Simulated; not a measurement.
Li₃In: from a trial structure to a relaxed crystal

Theory: DFT PBE, scalar-relativistic, plane waves, PAW. Cutoff 420 eV, Γ-centred k mesh, Gaussian smearing, no spin polarisation in the final step.

Li₃In was placed on the Ni3Sn (D0_19) structure type (P6_3/mmc, No. 194), with In in place of Sn, Li in place of Ni, at a guessed volume.

```yaml
crystal:
  lattice:
    - [5.91786, 0.00000, 0.00000]
    - [-2.95893, 5.12502, 0.00000]
    - [0.00000, 0.00000, 4.74999]
  atoms:
    - { symbol: Li, position: [0.83300, 0.66600, 0.25000] }
    - { symbol: Li, position: [0.16700, 0.83300, 0.75000] }
    - { symbol: Li, position: [0.33400, 0.16700, 0.25000] }
    - { symbol: Li, position: [0.16700, 0.33400, 0.75000] }
    - { symbol: Li, position: [0.83300, 0.16700, 0.25000] }
    - { symbol: Li, position: [0.66600, 0.83300, 0.75000] }
    - { symbol: In, position: [0.33333, 0.66667, 0.25000] }
    - { symbol: In, position: [0.66667, 0.33333, 0.75000] }
```

Cell and atoms relax at zero pressure; the relaxation can't lower the symmetry of the start.

Energies over the elements count from the elements' standard structures at the same level, with no empirical corrections.

Which crystal results?

It keeps P6_3/mmc (No. 194). The result has the Ni3Sn (D0_19) structure. Conventional cell: a = 5.979 Å, c = 4.883 Å. Around Li lie 8 Li at 2.92–3.06 Å and 4 In at 2.97–2.99 Å; In is coordinated by 12 Li at 2.97–2.99 Å.

Space group P6_3/mmc (No. 194). a = 5.979 Å, b = 5.979 Å, c = 4.883 Å, α = 90.00°, β = 90.00°, γ = 120.00°
| atom | site | symmetry | x | y | z |
| --- | --- | --- | --- | --- | --- |
| Li | 6h | mm2 | 0.8292 | 0.6585 | 0.2500 |
| In | 2c | -6m2 | 0.3333 | 0.6667 | 0.2500 |

What are its volume, energy, density and gap?

The volume per atom is 18.90 Å³ and the density is 2.98 g/cm³. The energy over the elements is -0.22 eV/atom and the gap on the 6×6×8 mesh is 0 eV (a metal).

The final run used a 6×6×8 mesh on its 8-atom cell and 0.10 eV smearing. The k mesh leaves about 4 meV/atom of noise in metals. A later test with randomly moved atoms lowered the energy by 18 meV/atom on a coarse mesh, so it isn't stable against such moves and is likely a saddle point held by symmetry.

Cost: 5 runs of about 13 core-minutes in all, on Arm Neoverse V2 (shared hosts).